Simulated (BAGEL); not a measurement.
**C2H5O− (ethanolate) at HF/6-31G(d) (density fitting with cc-pvqz-jkfit, spherical functions)**

What is the energy change on altering one bond length of C2H5O− (ethanolate) at HF/6-31G* (density fitting with cc-pvqz-jkfit, spherical functions)? 

Program for the calculation: BAGEL 1.2.2.

1 further run of the same task is left out (set aside as unsound or not needed). Runs told in other sessions of the task aren't counted.

## Step 1: Starting point

C2H5O−: 8 atoms, total charge -1, spin state singlet. As SMILES, `CC[O-]`. Geometry: relaxed at PBE0-D4/def2-TZVPD.

Bond lengths: C1–C2 1.548 Å, C2–O3 1.325 Å, C1–H4 1.103 Å, C1–H5 1.097 Å, C1–H6 1.097 Å, C2–H7 1.138 Å, C2–H8 1.138 Å. Some angles: C1–C2–O3 114.4°, C1–C2–H7 104.5°, C1–C2–H8 104.5°, O3–C2–H7 114.8°, O3–C2–H8 114.8°, C2–C1–H4 112.2°, C2–C1–H5 109.5°, C2–C1–H6 109.5°, H7–C2–H8 102.5°, H4–C1–H5 108.9°.

## Step 2: The energy at HF/6-31G(d) (density fitting with cc-pvqz-jkfit, spherical functions)

Contents of hf.json:

```json
{ "bagel": [

{
  "title": "molecule",
  "basis": "6-31gs.json",
  "df_basis": "cc-pvqz-jkfit",
  "angstrom": "true",
  "geometry": [
    { "atom": "C", "xyz": [      -0.440680,       0.576090,      -0.258010 ] },
    { "atom": "C", "xyz": [       0.455590,      -0.573780,       0.261950 ] },
    { "atom": "O", "xyz": [       1.696460,      -0.210870,       0.553250 ] },
    { "atom": "H", "xyz": [      -1.463760,       0.234370,      -0.488810 ] },
    { "atom": "H", "xyz": [       0.003400,       1.006710,      -1.163790 ] },
    { "atom": "H", "xyz": [      -0.492690,       1.370710,       0.496300 ] },
    { "atom": "H", "xyz": [       0.369470,      -1.383990,      -0.532330 ] },
    { "atom": "H", "xyz": [      -0.127780,      -1.019260,       1.131420 ] }
  ]
},

{
  "title": "hf",
  "charge": -1
},

{
  "title": "print",
  "file": "orbitals.molden",
  "orbitals": "true"
}

]}
```

The basis set 6-31G* is read from a file made from the Basis Set Exchange's data (not shown).

On the command line:

```console
$ BAGEL_NUM_THREADS=1 BAGEL hf.json > hf.out
```

What it wrote:

```text
* using 1 threads per process

  ===============================================================
  ===============================================================

  *** Geometry ***

  { "atom" : "C", "xyz" : [     -0.832765,      1.088652,     -0.487568 ] },
  { "atom" : "C", "xyz" : [      0.860940,     -1.084287,      0.495014 ] },
  { "atom" : "O", "xyz" : [      3.205845,     -0.398487,      1.045491 ] },
  { "atom" : "H", "xyz" : [     -2.766106,      0.442895,     -0.923717 ] },
  { "atom" : "H", "xyz" : [      0.006425,      1.902406,     -2.199244 ] },
  { "atom" : "H", "xyz" : [     -0.931049,      2.590266,      0.937871 ] },
  { "atom" : "H", "xyz" : [      0.698197,     -2.615362,     -1.005958 ] },
  { "atom" : "H", "xyz" : [     -0.241469,     -1.926122,      2.138074 ] },

  Number of auxiliary basis functions:      573

  Since a DF basis is specified, we compute 2- and 3-index integrals:
    o Being stored without compression. Storage requirement is 0.012 GB

  Number of basis functions:       52
  Number of electrons      :       25

    * METHOD: MOLECULE                             0.29

  *** RHF ***

  === Nuclear Repulsion ===
    74.4116173354

      * DIIS with orbital gradients will be used.

  === RHF iteration (6-31gs.json) ===
      0       -153.16114635          0.03229846           0.03
      1       -153.31963996          0.02059006           0.03
      2       -153.42505203          0.00323571           0.03
      3       -153.42743153          0.00107306           0.03
      4       -153.42770226          0.00020016           0.03
      5       -153.42771773          0.00005511           0.03
      6       -153.42771909          0.00001705           0.03
      7       -153.42771921          0.00000446           0.03
      8       -153.42771922          0.00000087           0.03
      9       -153.42771922          0.00000022           0.03
     10       -153.42771922          0.00000007           0.03
     11       -153.42771922          0.00000002           0.03
     12       -153.42771922          0.00000001           0.03
    * SCF iteration converged.

    * Permanent dipole moment:
           (    1.499921,    -0.344029,     0.523720) a.u.

    * METHOD: HF                                   0.48

    * METHOD: PRINT                                0.01

  ===============================================================
```

It took 0.91 s on 1 thread of Arm Neoverse V1, shared host.

## Step 3: The distorted shape at the same level

Contents of calc.json:

```json
{ "bagel" : [

{
  "title" : "molecule",
  "basis" : "6-31gs.json",
  "df_basis" : "cc-pvqz-jkfit",
  "angstrom" : "true",
  "geometry" : [
    { "atom" : "C", "xyz" : [   -1.157672,    1.495955,   -0.673964 ] },
    { "atom" : "C", "xyz" : [    0.455590,   -0.573780,    0.261950 ] },
    { "atom" : "O", "xyz" : [    1.696460,   -0.210870,    0.553250 ] },
    { "atom" : "H", "xyz" : [   -2.180752,    1.154235,   -0.904764 ] },
    { "atom" : "H", "xyz" : [   -0.713592,    1.926575,   -1.579744 ] },
    { "atom" : "H", "xyz" : [   -1.209682,    2.290575,    0.080346 ] },
    { "atom" : "H", "xyz" : [    0.369470,   -1.383990,   -0.532330 ] },
    { "atom" : "H", "xyz" : [   -0.127780,   -1.019260,    1.131420 ] }
  ]
},
{
  "title" : "hf",
  "charge" : -1
},
{
  "title" : "print",
  "file" : "orbitals.molden",
  "orbitals" : "true"
}

]}
```

The basis set 6-31G* is read from a file made from the Basis Set Exchange's data (not shown).

On the command line:

```console
$ BAGEL_NUM_THREADS=1 BAGEL calc.json > calc.out
```

What it wrote:

```text
* using 1 threads per process

  ===============================================================
  ===============================================================

  *** Geometry ***

  { "atom" : "C", "xyz" : [     -2.187683,      2.826945,     -1.273607 ] },
  { "atom" : "C", "xyz" : [      0.860940,     -1.084287,      0.495014 ] },
  { "atom" : "O", "xyz" : [      3.205845,     -0.398487,      1.045491 ] },
  { "atom" : "H", "xyz" : [     -4.121024,      2.181188,     -1.709756 ] },
  { "atom" : "H", "xyz" : [     -1.348493,      3.640699,     -2.985284 ] },
  { "atom" : "H", "xyz" : [     -2.285968,      4.328559,      0.151832 ] },
  { "atom" : "H", "xyz" : [      0.698197,     -2.615362,     -1.005958 ] },
  { "atom" : "H", "xyz" : [     -0.241469,     -1.926122,      2.138074 ] },

  Number of auxiliary basis functions:      573

  Since a DF basis is specified, we compute 2- and 3-index integrals:
    o Being stored without compression. Storage requirement is 0.012 GB

  Number of basis functions:       52
  Number of electrons      :       25

    * METHOD: MOLECULE                             0.28

  *** RHF ***

  === Nuclear Repulsion ===
    61.4940236958

      * DIIS with orbital gradients will be used.

  === RHF iteration (6-31gs.json) ===
      0       -153.07351805          0.03223547           0.03
      1       -153.19124058          0.02468073           0.03
      2       -153.31236963          0.00370762           0.03
      3       -153.31540214          0.00122234           0.03
      4       -153.31586250          0.00029344           0.03
      5       -153.31590745          0.00014795           0.03
      6       -153.31592110          0.00006396           0.03
      7       -153.31592553          0.00001772           0.03
      8       -153.31592567          0.00000798           0.03
      9       -153.31592569          0.00000393           0.03
     10       -153.31592570          0.00000083           0.03
     11       -153.31592570          0.00000033           0.03
     12       -153.31592570          0.00000012           0.03
     13       -153.31592570          0.00000005           0.03
     14       -153.31592570          0.00000002           0.03
     15       -153.31592570          0.00000001           0.03
    * SCF iteration converged.

    * Permanent dipole moment:
           (    0.176322,     1.044051,    -0.176177) a.u.

    * METHOD: HF                                   0.53

    * METHOD: PRINT                                0.01

  ===============================================================
```

Wall time 0.95 s (1 thread of Arm Neoverse V1, shared host).

## Step 4: What came out

At HF/6-31G* (density fitting with cc-pvqz-jkfit, spherical functions):

```
                                                              quantity          value
                                             first shape: total energy  -153.42772 Eh
                                              first shape: HOMO energy       -2.13 eV
                                              first shape: LUMO energy       11.89 eV
    first shape: HOMO–LUMO gap (to an unbound level, set by the basis)       14.02 eV
                                         distorted shape: total energy  -153.31593 Eh
                                          distorted shape: HOMO energy       -1.22 eV
                                          distorted shape: LUMO energy        8.60 eV
distorted shape: HOMO–LUMO gap (to an unbound level, set by the basis)        9.81 eV
     energy change with the C1–C2 bond stretched from 1.548 to 2.786 Å       3.042 eV
```

In words: With the C1–C2 bond stretched from 1.548 to 2.786 Å the energy rises by 3.04 eV (70 kcal/mol). The first shape isn't relaxed at this level, so the change isn't measured from a minimum.
